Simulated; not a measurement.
A first try at a geometry optimisation of C₂H₄FNS, SMILES NC=C(F)S, using the DFT code, driven from Python.

`c2h4fns.py`
```python
# -*- coding: utf-8 -*-
"""Geometry optimisation of C2H4FNS."""

from dataclasses import dataclass
import itertools

import dft as az
from ase.data import atomic_numbers, covalent_radii
import numpy as np


@dataclass(frozen=True)
class Options:
    basis_set: str = "def2-SVP"
    functional: str = "b3lyp"


cfg = Options()

GEOMETRY = """
N     1.34225   -0.22317    2.22059
C     1.18768   -0.35867   -0.40194
C    -0.78649   -0.04214   -2.05089
F    -0.10752   -0.28289   -4.52678
S    -3.76617    0.64080   -1.13042
H     2.97193    0.42310    2.87556
H    -0.10960    0.97376    2.90466
H     3.10988   -0.81125   -1.18862
H    -3.67490   -0.40723    1.26572
"""

geometry = az.Crystal.molecule()
for line in GEOMETRY.strip().splitlines():
    symbol, *xyz = line.split()
    geometry = geometry.atom(symbol, [float(v) for v in xyz])

base = geometry.calculation().basis(gaussian=cfg.basis_set).functional(cfg.functional)
symbols = [site.symbol for site in geometry.cartesian_sites]
start = np.array([site.position_ang for site in geometry.cartesian_sites], dtype=float)
def progress(event):
    if event["event"] == "relax_step":
        row = event["data"]
        print(f"step {row['step']:3d}  E = {row['lagrangian_ev']:.6f} eV  largest force component {row['allowed_force_max_ev_ang']:.4f} eV/A")


r = base.relax(force_tolerance=0.02, max_steps=30).session().plan().execute(on_event=progress).report
end = np.array(r["positions_ang"])

for key in ("converged", "free_energy_ev", "reference_energy_ev", "n_frozen", "n_occupied", "n_virtual"):
    print(f"{key:22s} {r[key]}")

# pairs closer than 1.2 times the sum of covalent radii, before or after
radius = [covalent_radii[atomic_numbers[s]] for s in symbols]
span = lambda where, i, j: np.linalg.norm(where[i] - where[j])
bonded = [(i, j) for i, j in itertools.combinations(range(len(symbols)), 2) if min(span(start, i, j), span(end, i, j)) < 1.2 * (radius[i] + radius[j])]
print("pair        before    after (A)")
for i, j in bonded:
    print(f"{symbols[i]}{i}-{symbols[j]}{j}".ljust(10), f"{span(start, i, j):8.4f} {span(end, i, j):8.4f}")
with open("c2h4fns_opt.xyz", "w") as handle:
    handle.write(f"{len(symbols)}\nrelaxed C2H4FNS\n")
    handle.writelines(f"{s:2s} {x:11.6f} {y:11.6f} {z:11.6f}\n" for s, (x, y, z) in zip(symbols, end))
```

```console
$ python c2h4fns.py
step   1  E = -17138.203306 eV  largest force component 3.4317 eV/A
step   2  E = -17141.703548 eV  largest force component 4.2906 eV/A
step   3  E = -17145.935899 eV  largest force component 4.7227 eV/A
step   4  E = -17150.753828 eV  largest force component 4.7606 eV/A
step   5  E = -17154.814455 eV  largest force component 5.5235 eV/A
step   6  E = -17157.645598 eV  largest force component 3.5298 eV/A
step   7  E = -17157.799116 eV  largest force component 14.2302 eV/A
step   8  E = -17160.012898 eV  largest force component 3.1520 eV/A
step   9  E = -17162.052661 eV  largest force component 4.7948 eV/A
step  10  E = -17163.959447 eV  largest force component 4.3364 eV/A
step  11  E = -17164.475800 eV  largest force component 11.6319 eV/A
step  12  E = -17166.141864 eV  largest force component 1.9682 eV/A
step  13  E = -17167.129992 eV  largest force component 1.1876 eV/A
step  14  E = -17167.859959 eV  largest force component 0.8709 eV/A
step  15  E = -17168.014419 eV  largest force component 2.2686 eV/A
step  16  E = -17168.182685 eV  largest force component 1.7032 eV/A
step  17  E = -17168.251787 eV  largest force component 1.0804 eV/A
step  18  E = -17168.314808 eV  largest force component 0.4546 eV/A
step  19  E = -17168.343834 eV  largest force component 0.3718 eV/A
step  20  E = -17168.358763 eV  largest force component 0.2532 eV/A
step  21  E = -17168.369602 eV  largest force component 0.2759 eV/A
step  22  E = -17168.382868 eV  largest force component 0.2503 eV/A
step  23  E = -17168.402462 eV  largest force component 0.3444 eV/A
step  24  E = -17168.429166 eV  largest force component 0.4490 eV/A
step  25  E = -17168.511381 eV  largest force component 0.4440 eV/A
step  26  E = -17168.834835 eV  largest force component 1.4349 eV/A
step  27  E = -17169.697967 eV  largest force component 2.4128 eV/A
step  28  E = -17170.992311 eV  largest force component 3.3550 eV/A
step  29  E = -17171.969090 eV  largest force component 3.0546 eV/A
step  30  E = -17172.373920 eV  largest force component 1.6401 eV/A
Traceback (most recent call last):
  File "c2h4fns.py", line 46, in <module>
    r = base.relax(force_tolerance=0.02, max_steps=30).session().plan().execute(on_event=progress).report
        ~~~~~~~~~~~~~~~~~~~~~~~~~~~~~~~~~~~~~~~~~~~~~~~~~~~~~~~~~~~~~~~~~~~~~~~^^^^^^^^^^^^^^^^^^^
dft.NonConvergedError: geometry relaxation did not converge after 30 steps: max|allowed force component| = 1.64e0 eV/Å (threshold 2.0e-2). Raise `relax.max_steps` over both its present limit and 30, loosen `relax.f_tol`, or start from a geometry closer to equilibrium. Where this run's directory can be resumed (`checkpoint.write`), a resume goes on for up to `relax.max_steps` more
$ echo $?
1
```

Why does it end like this?

The fault: lengths in bohr are read as angstrom. The cap on steps that the faulty run carried goes too. The correction:

```diff
--- before
+++ after
@@ -20,11 +20,11 @@
 GEOMETRY = """
-N     1.34225   -0.22317    2.22059
-C     1.18768   -0.35867   -0.40194
-C    -0.78649   -0.04214   -2.05089
-F    -0.10752   -0.28289   -4.52678
-S    -3.76617    0.64080   -1.13042
-H     2.97193    0.42310    2.87556
-H    -0.10960    0.97376    2.90466
-H     3.10988   -0.81125   -1.18862
-H    -3.67490   -0.40723    1.26572
+N     0.71030   -0.11810    1.17510
+C     0.62850   -0.18980   -0.21270
+C    -0.41620   -0.02230   -1.08530
+F    -0.05690   -0.14970   -2.39550
+S    -1.99300    0.33910   -0.59820
+H     1.57270    0.22390    1.52170
+H    -0.05800    0.51530    1.53710
+H     1.64570   -0.42930   -0.62900
+H    -1.94470   -0.21550    0.66980
 """
@@ -45,3 +45,3 @@
 
-r = base.relax(force_tolerance=0.02, max_steps=30).session().plan().execute(on_event=progress).report
+r = base.relax(force_tolerance=0.02).session().plan().execute(on_event=progress).report
 end = np.array(r["positions_ang"])
```

With that change:

```console
$ python c2h4fns.py
step   1  E = -17172.174253 eV  largest force component 4.3173 eV/A
step   2  E = -17172.558982 eV  largest force component 1.8089 eV/A
step   3  E = -17172.662793 eV  largest force component 0.8946 eV/A
step   4  E = -17172.730416 eV  largest force component 0.4074 eV/A
step   5  E = -17172.752565 eV  largest force component 0.1737 eV/A
step   6  E = -17172.774907 eV  largest force component 0.1935 eV/A
step   7  E = -17172.781392 eV  largest force component 0.5198 eV/A
step   8  E = -17172.788056 eV  largest force component 0.0926 eV/A
step   9  E = -17172.789072 eV  largest force component 0.0602 eV/A
step  10  E = -17172.789600 eV  largest force component 0.0166 eV/A
converged              True
free_energy_ev         -17172.789805426775
reference_energy_ev    -17172.789805426775
n_frozen               0
n_occupied             [24, 24]
n_virtual              [70, 70]
pair        before    after (A)
N0-C1        1.3921   1.3807
N0-H5        0.9904   1.0141
N0-H6        1.0595   1.0168
C1-C2        1.3715   1.3478
C1-H7        1.1249   1.0950
C2-F3        1.3645   1.3555
C2-S4        1.6894   1.7638
S4-H8        1.3848   1.3608
```

`c2h4fns_opt.xyz`, as written:
```text
9
relaxed C2H4FNS
N     0.878871    0.033020    1.197866
C     0.765490   -0.144354   -0.166660
C    -0.355515   -0.025256   -0.905356
F    -0.315447   -0.356717   -2.219057
S    -1.884596    0.615147   -0.303105
H     1.776410    0.372790    1.525478
H     0.089270    0.497973    1.638533
H     1.672032   -0.477640   -0.682614
H    -2.538115   -0.561364   -0.102084
```

Reading the output:
- Total energies depend on the basis set; only differences at equal settings carry meaning.
- The end point is the stationary point reached from this start; no frequency run checks that it is a minimum, and the basis set is modest.
- b3lyp holds the VWN-RPA fit, as in Gaussian; the form of ORCA and Turbomole is b3lyp5.
- Hardware and time: 47 s on 1 thread of Arm Neoverse V1, on a shared host, peak memory 0.27 GiB.
